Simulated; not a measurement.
Born–Oppenheimer molecular dynamics of CH$_{8}$OSi (11 atoms, charge 0, multiplicity 1). It starts at the highest image of a converged band. Of that band: Neighbouring images differ by up to 1.4 eV, so the band resolves the path poorly. A vibrational analysis at the climbing image gives one clearly imaginary mode, 1226i cm⁻¹: a first-order saddle point.

Method: RKS BLYP-D4/6-31G* in the program.

```yaml
ensemble: NVE (velocity Verlet)
time_step: 0.5 fs
steps_asked: 200
starting_velocities_drawn_for: 100 K
seed: 3516
```

First frame:

```xyz
11
Properties=species:S:1:pos:R:3
Si 0.038 0.053 0.069
O 0.134 -0.489 1.901
C -1.000 -0.509 2.820
H -1.713 -1.301 2.538
H -0.617 -0.682 3.836
H -1.490 0.473 2.765
H 1.250 0.571 -0.638
H -0.653 1.321 0.532
H -0.981 -0.569 -0.836
H 0.828 -1.585 0.251
H 0.529 -1.415 1.377
```

(1) What does the run give?

(2) What happens to the structure?

(3) How do temperature and energy run in time?

Results:

(1) All steps were run.

```yaml
steps_done: 200
time_covered: 100 fs
mean_temperature_over_the_second_half: 1550 K
spread_of_the_potential_energy_over_the_second_half: 16.5 meV per atom
mean_potential_energy_of_the_second_half_above_the_start: -153.4 meV per atom
```

The conserved energy stayed within 0.21 meV per atom of its start (net change 0.15 meV per atom), so the integration is sound. The kinetic energy rose, since the run started high on the potential surface and went downhill. It ends in pieces (CH6OSi + H2), so much of that is their flight and rotation, not heat. A run of 0.1 ps of so small a system gives no equilibrium averages. The orbitals stay closed-shell, which can raise the energy where a bond breaks towards radicals; this wasn't checked here.

(2) Between its relaxed ends the band would form Si1–H10, O2–H11 and break Si1–O2, H10–H11. These pairs go: Si1–H10 1.83 → 11.76 Å, O2–H11 1.14 → 11.21 Å, Si1–O2 1.91 → 1.75 Å, H10–H11 1.18 → 0.69 Å. In the last frame they stand as before the step (other bonds may differ from the relaxed reactants and products). It ends as CH6OSi + H2. Pairs count as bonded within 1.25 times the sum of covalent radii (0.12 Å more for H–H). The details hang on the random start.

(3) 
```csv
time (fs),T (K),potential energy less start (eV),conserved less start (meV/atom)
0,100,0.000,0.00
5,65,0.041,0.04
10,191,-0.105,0.07
15,688,-0.683,0.10
20,1369,-1.476,0.06
25,1784,-1.961,-0.18
30,1609,-1.757,-0.07
35,1319,-1.417,0.13
40,1455,-1.579,-0.16
45,1702,-1.865,-0.20
50,1687,-1.846,0.07
55,1539,-1.676,-0.11
60,1342,-1.447,-0.14
65,1347,-1.450,0.12
70,1670,-1.827,0.00
75,1797,-1.976,-0.16
80,1504,-1.633,0.06
85,1356,-1.460,0.11
90,1527,-1.661,-0.09
95,1739,-1.907,-0.03
100,1629,-1.778,0.15
```

Time of the run: 6.5 min on 1 thread of Arm Neoverse V1 (shared host), peak memory 0.12 GiB.
